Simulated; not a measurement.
# Molecular dynamics of C2H3NO

Input file:

```yaml
crystal:
  periodic: [false, false, false]
  atoms:
    - { symbol: "N", position_ang: [-0.567914, 0.754573, -0.50436] }
    - { symbol: C, position_ang: [0.643423, 0.257267, 0.369086] }
    - { symbol: C, position_ang: [0.747467, -1.091081, 0.271638] }
    - { symbol: O, position_ang: [0.456528, -2.18279, -0.180047] }
    - { symbol: H, position_ang: [-0.723581, -0.072158, -1.201666] }
    - { symbol: H, position_ang: [-1.511106, 0.642981, 0.031026] }
    - { symbol: H, position_ang: [1.361255, 0.765058, 1.001005] }
magnetization:
  spin_polarized: true
basis:
  gaussian: { orbitals: STO-3G }
hamiltonian:
  xc: cam_b3lyp
  dispersion: d4
md:
  timestep: 0.5
  n_steps: 100
  ensemble: nvt_langevin
  temperature: 50.0
  initial_velocities: maxwell_boltzmann
  seed: 714184
  friction: 0.05
```

Run as:

```bash
$ dft run input.yaml --threads 1 --pin off --max-ram 2048MiB --backend cpu --events-out ev --progress --plain --runs-dir out
```

It goes on from the last frame of an earlier run, with new velocities.

Output, in part (one step line in 4, the closing report, with atoms numbered from 0):

```
md step     0: t =     0.00 fs  T =    42.9 K  F+E_penalty+E_count = -5579.55953221 eV  E_kin = 0.038778 eV  (29 SCF iters)
md step     4: t =     2.00 fs  T =   107.2 K  F+E_penalty+E_count = -5579.63006270 eV  E_kin = 0.096996 eV  (36 SCF iters)
md step     8: t =     4.00 fs  T =   189.1 K  F+E_penalty+E_count = -5579.73516035 eV  E_kin = 0.171083 eV  (35 SCF iters)
md step    12: t =     6.00 fs  T =   263.9 K  F+E_penalty+E_count = -5579.82705158 eV  E_kin = 0.238738 eV  (36 SCF iters)
md step    16: t =     8.00 fs  T =   295.4 K  F+E_penalty+E_count = -5579.87243930 eV  E_kin = 0.267277 eV  (36 SCF iters)
md step    20: t =    10.00 fs  T =   239.6 K  F+E_penalty+E_count = -5579.85359867 eV  E_kin = 0.216760 eV  (35 SCF iters)
md step    24: t =    12.00 fs  T =   156.1 K  F+E_penalty+E_count = -5579.81803439 eV  E_kin = 0.141208 eV  (34 SCF iters)
md step    28: t =    14.00 fs  T =   131.9 K  F+E_penalty+E_count = -5579.81035546 eV  E_kin = 0.119336 eV  (34 SCF iters)
md step    32: t =    16.00 fs  T =   116.0 K  F+E_penalty+E_count = -5579.81710189 eV  E_kin = 0.104959 eV  (35 SCF iters)
md step    36: t =    18.00 fs  T =   161.8 K  F+E_penalty+E_count = -5579.89953860 eV  E_kin = 0.146438 eV  (32 SCF iters)
md step    40: t =    20.00 fs  T =   191.4 K  F+E_penalty+E_count = -5579.94757980 eV  E_kin = 0.173152 eV  (34 SCF iters)
md step    44: t =    22.00 fs  T =   198.6 K  F+E_penalty+E_count = -5579.99689241 eV  E_kin = 0.179661 eV  (34 SCF iters)
md step    48: t =    24.00 fs  T =   176.7 K  F+E_penalty+E_count = -5579.99630041 eV  E_kin = 0.159840 eV  (34 SCF iters)
md step    52: t =    26.00 fs  T =   152.5 K  F+E_penalty+E_count = -5579.98774585 eV  E_kin = 0.137950 eV  (33 SCF iters)
md step    56: t =    28.00 fs  T =   139.8 K  F+E_penalty+E_count = -5579.97953566 eV  E_kin = 0.126538 eV  (34 SCF iters)
md step    60: t =    30.00 fs  T =   139.4 K  F+E_penalty+E_count = -5579.99880942 eV  E_kin = 0.126114 eV  (28 SCF iters)
md step    64: t =    32.00 fs  T =   171.3 K  F+E_penalty+E_count = -5580.04884216 eV  E_kin = 0.155028 eV  (29 SCF iters)
md step    68: t =    34.00 fs  T =   163.3 K  F+E_penalty+E_count = -5580.06840307 eV  E_kin = 0.147769 eV  (28 SCF iters)
md step    72: t =    36.00 fs  T =   153.5 K  F+E_penalty+E_count = -5580.08482733 eV  E_kin = 0.138901 eV  (28 SCF iters)
md step    76: t =    38.00 fs  T =   119.4 K  F+E_penalty+E_count = -5580.07486325 eV  E_kin = 0.108044 eV  (28 SCF iters)
md step    80: t =    40.00 fs  T =   120.1 K  F+E_penalty+E_count = -5580.09173591 eV  E_kin = 0.108685 eV  (27 SCF iters)
md step    84: t =    42.00 fs  T =   122.3 K  F+E_penalty+E_count = -5580.09628509 eV  E_kin = 0.110691 eV  (27 SCF iters)
md step    88: t =    44.00 fs  T =   175.5 K  F+E_penalty+E_count = -5580.13750621 eV  E_kin = 0.158796 eV  (34 SCF iters)
md step    92: t =    46.00 fs  T =   168.1 K  F+E_penalty+E_count = -5580.15613893 eV  E_kin = 0.152092 eV  (28 SCF iters)
md step    96: t =    48.00 fs  T =   163.9 K  F+E_penalty+E_count = -5580.15717787 eV  E_kin = 0.148299 eV  (35 SCF iters)
md step   100: t =    50.00 fs  T =   151.6 K  F+E_penalty+E_count = -5580.15514634 eV  E_kin = 0.137176 eV  (27 SCF iters)
Total energy: -5580.15521649 eV, -205.0669218408 hartree
Atom 0 at    -0.598042     0.889168    -0.395301 Å, force     0.006930     0.306306    -0.933066 eV/Å
Atom 1 at     0.490947     0.201886     0.295424 Å, force     0.286437    -1.008921     0.177689 eV/Å
Atom 2 at     0.592355    -1.120050     0.159670 Å, force    -0.236182    -0.462427    -0.367911 eV/Å
Atom 3 at     0.570519    -2.295355    -0.166730 Å, force     0.203013     0.358931     0.245475 eV/Å
Atom 4 at    -0.748431     0.398098    -1.334213 Å, force    -0.182658     0.392480     0.868829 eV/Å
Atom 5 at    -1.482802     0.781748     0.162969 Å, force    -0.200585    -0.102939    -0.154090 eV/Å
Atom 6 at     1.181333     0.718940     0.950030 Å, force     0.123046     0.516570     0.163074 eV/Å
Dipole moment:    -0.157868    -0.120600     0.042851 e Å
```

All steps were run. The mean temperature of the second half is 201 % above the set value. A run of 0.05 ps of so small a system gives no equilibrium averages. Limits of this set-up: minimal basis.

The same pairs are bonded in the first frame and the last. Pairs count as bonded within 1.25 times the sum of covalent radii (0.12 Å more for H–H).

Last frame:

```xyz
7
Properties=species:S:1:pos:R:3
N -0.598 0.889 -0.395
C 0.491 0.202 0.295
C 0.592 -1.120 0.160
O 0.571 -2.295 -0.167
H -0.748 0.398 -1.334
H -1.483 0.782 0.163
H 1.181 0.719 0.950
```

Run time: 7.1 min on 1 CPU thread of a shared host.
